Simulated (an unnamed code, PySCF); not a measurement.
Species: BF (charge 0, singlet). SMILES: [B]F
Geometry: optimised at B3LYP-D3(BJ)/def2-TZVP (unnamed code).


Quantity: enthalpy of formation at 298 K (from the atomisation energy, B3LYP-D3(BJ)/def2-TZVP harmonic zero-point and thermal terms from PySCF, and the atoms' enthalpies of formation in the G2/97 table, which holds older values for B and Si; no spin-orbit terms, and no core term in the frozen-core levels), in kcal/mol. Valence correlation only, unless marked. Open shells are spin-unrestricted. No spin-orbit coupling. No relativistic terms. The coupled-cluster limit lacks core correlation, which all-electron functionals hold. CBS(X,Y): correlation extrapolated as X^-3; Hartree-Fock from the larger set (for Q and 5 zeta extrapolated as (X+1)exp(-9√X)). [CCSD(T)-MP2]/basis is that difference in the basis named.

```
level                                                        program  enthalpy of formation at 298 K (kcal/mol)  minus last row
-----------------------------------------------------------  -------  -----------------------------------------  --------------
revPBE/def2-TZVPD                                            unnamed                                      -21.3             3.1
MP2/aug-cc-pVDZ                                              unnamed                                      -16.1             8.3
MP2/cc-pVQZ                                                  unnamed                                      -31.7            -7.3
RI-MP2/CBS(cc-pVTZ,cc-pVQZ)                                  unnamed                                      -33.1            -8.7
CCSD(T)/STO-3G                                               unnamed                                       -9.1            15.3
RI-MP2/CBS(def2-TZVPPD,def2-QZVPPD)+[CCSD(T)-MP2]/def2-SVPD  unnamed                                      -24.2             0.2
CCSD(T)/CBS(cc-pVQZ,cc-pV5Z)                                 unnamed                                      -24.4             0.0
```
